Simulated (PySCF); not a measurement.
These 3 structures share the formula C5H8O. Level of theory: PySCF, PBE0-D3(BJ)/def2-SVP geometry optimisation, gas phase. One conformer each; no zero-point energy, no entropy. No frequencies were run at this level. Point groups hold within 0.08 Å.

Question: Order them by energy at this level, lowest first, and give relative energies in kcal/mol.
A. `[CH2:1]=[CH:2]/[CH:3]=[CH:4]\[CH2:5][OH:6]` with C1–C2–C3–C4 178°, C3–C4–C5–O6 128°, C4–C5–O6–H -57°
B. `CC1=CCCO1` (2,3-dihydro-5-methylfuran)
C. `[CH3:1]/[CH:2]=[C:3](/[CH3:4])[CH:5]=[O:6]` with C2–C3–C5–O6 180°

Answer: B (0.0), C (2.4), A (22.7).

As drawn, the highest has an O–H bond, which the lowest lacks. Neighbours under 2.5 kcal/mol apart (CC1=CCCO1 and C/C=C(/C)C=O) can change places with a better method, another conformer or zero-point energy.

```tsv
SMILES	E (Eh)	E rel (kcal/mol)	dipole (D)	point group	A, B, C (MHz)
CC1=CCCO1	-270.04381	0.0	0.68	–	7583, 3291, 2398
C/C=C(/C)C=O	-270.04000	2.4	3.36	Cs	5676, 2581, 1814
C=C/C=C\CO	-270.00760	22.7	1.48	C1	11358, 1542, 1437
```

Question: As an exercise, what shares would exp(−E/RT) give at 500 K from these electronic energies alone (no entropy, no degeneracies)?

Answer: RT = 0.994 kcal/mol: CC1=CCCO1 91.7 %, C/C=C(/C)C=O 8.3 %, C=C/C=C\CO under 0.1 %.

Timing: 3 timed runs behind this (PBE0-D3(BJ)/def2-SVP geometry optimisation; inputs of 14 atoms) needed 29 to 60 s of wall time each, on one thread of Intel Xeon Platinum 8488C (where recorded). Some hosts were shared with other jobs.
